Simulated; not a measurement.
Input file:

```yaml
crystal:
  periodic: [false, false, false]
  atoms:
    - {symbol: Mo, position_ang: [0.000000, 0.010781, 0.282315]}
    - {symbol: N, position_ang: [0.000000, -0.129244, -1.770393]}
    - {symbol: H, position_ang: [0.000000, 0.769802, -2.269895]}
basis:
  gaussian: {orbitals: def2-SVP, point_charges: [{charge: 1.00, position_ang: [2.699, -0.895, 0.611]}]}
magnetization: {spin_polarized: false, initial_magnetization: 6}
hamiltonian: {pseudopotentials: {relativity: scalar}}
correlation: {method: mp2, electrons: all}
scf: {lower_state_search: full}
```

```sh
$ dft run in.yaml --threads 1 --pin off --events-out ev --progress --plain --max-ram 2393MiB
```

Log:

```
522 factors; integrals over basis functions are off by at most 1.3e-3 eV
mean field evaluation 1: about -3332.1099 eV, gradient 1.7e1 eV
mean field evaluation 2: about -3332.2691 eV, gradient 1.7e1 eV
mean field evaluation 4: about -3333.6739 eV, gradient 4.1e0 eV
mean field evaluation 8: about -3333.7611 eV, gradient 4.7e-1 eV
mean field evaluation 16: about -3333.7649 eV, gradient 4.1e-6 eV
mean field evaluation 32: about -3333.6367 eV, gradient 2.0e0 eV
mean field evaluation 64: about -3333.7563 eV, gradient 1.0e0 eV
mean field evaluation 96: about -3301.3983 eV, gradient 5.0e1 eV
mean field evaluation 128: about -3285.4616 eV, gradient 8.2e1 eV
mean field evaluation 160: about -3317.6391 eV, gradient 5.8e1 eV
mean field evaluation 192: about -3332.5318 eV, gradient 2.0e0 eV
mean field evaluation 224: about -3332.2230 eV, gradient 1.7e0 eV
mean field evaluation 256: about -3333.3509 eV, gradient 2.1e0 eV
mean field -3333.76492315 eV, -122.5136012188 hartree, gradient 4.1e-6 eV, S^2 12.000000; 16 other end points of the search recorded, 0 dependent functions left out
mean field evaluation 288: about -3333.1473 eV, gradient 1.1e0 eV
mean field evaluation 320: about -3333.9145 eV, gradient 6.3e-1 eV
mean field evaluation 352: about -3333.7437 eV, gradient 1.9e0 eV
mean field evaluation 384: about -3333.9660 eV, gradient 8.3e-2 eV
mean field evaluation 416: about -3333.1788 eV, gradient 9.2e-1 eV
reference -3333.76492315 eV, -122.5136012188 hartree; 14, 8 occupied and 36, 42 virtual orbitals, 522 factors
second order -9.71726860 eV of doubles, -0.13445459 eV of singles
Total energy: -3343.61664634 eV, -122.8756453684 hartree
Relativity: scalar
```

Ran on 1 thread of Arm Neoverse V1, shared host: 3.9 s wall, 0.09 GiB peak host memory.
